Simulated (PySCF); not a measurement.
# Nuclear quadrupole coupling in `O=S(=O)([O-])CF`

Species: CH₂FO₃S (charge -1).
Cartesian coordinates in Å at the GFN2-xTB level; atoms count from 1:
```xyz
8
CH2FO3S angstrom
O      1.434    0.010    1.291
S      0.947   -0.021   -0.080
O      1.283    1.149   -0.877
O      1.155   -1.295   -0.764
C     -0.909   -0.014    0.052
F     -1.385    1.110    0.672
H     -1.203   -0.882    0.639
H     -1.312   -0.048   -0.958
```

Field gradients from the PBE0/pcSseg-1 density (PySCF, non-relativistic), principal values in atomic units, ordered |Vxx| ≤ |Vyy| ≤ |Vzz|:

| atom | Vxx | Vyy | Vzz |
| --- | --- | --- | --- |
| O1 | -0.5128 | -0.8540 | 1.3668 |
| S2 | -0.1650 | -0.2001 | 0.3651 |
| O3 | -0.5125 | -0.8541 | 1.3666 |
| O4 | -0.4827 | -0.8673 | 1.3500 |

Task: Find the asymmetry η = (Vxx − Vyy)/Vzz and the couplings χ = eQV/h (234.96 MHz × Q in barn × V in au), with Q(17O) = −0.0256 b, Q(33S) = −0.0678 b.

Result: 
```csv
atom,environment,nucleus,η,χzz (MHz),χxx (MHz),χyy (MHz)
O1,oxygen bonded to S,17O,0.25,-8.22,3.08,5.14
S2,sulfonyl sulfur,33S,0.10,-5.82,2.63,3.19
O3,oxygen bonded to S,17O,0.25,-8.22,3.08,5.14
O4,oxygen bonded to S,17O,0.28,-8.12,2.90,5.22
```

The tensor is traceless: Vxx + Vyy + Vzz = 0.

Task: What is Vzz at O1 in SI units (1 au = 9.71736 × 10²¹ V/m²)?

Result: 1.3668 au = 13.282 × 10²¹ V/m².

Task: What couplings would deuterons (Q(2H) = 0.00286 b) have in place of the hydrogens, at this geometry?

Result: 
```json
{"atom": "H7", "bonded to": "C5", "bond length (Å)": "1.089", "Vzz (au)": "0.3046", "η": "0.08", "χzz (kHz)": "205"}
{"atom": "H8", "bonded to": "C5", "bond length (Å)": "1.089", "Vzz (au)": "0.3046", "η": "0.08", "χzz (kHz)": "205"}
```

Isolated species at its GFN2-xTB geometry, gas phase. The pcSseg-1 basis has no diffuse functions, a weakness for an anion. GFN2-xTB bond lengths can be off by several hundredths of an ångström, more for odd bonds, and the gradients follow them. The basis is small and wasn't made for field gradients, so the couplings can be 20 % off.

The run behind these numbers computed NMR shieldings as well. Hardware: x86-64 server, one thread (shared host). Cost: 15 s wall.
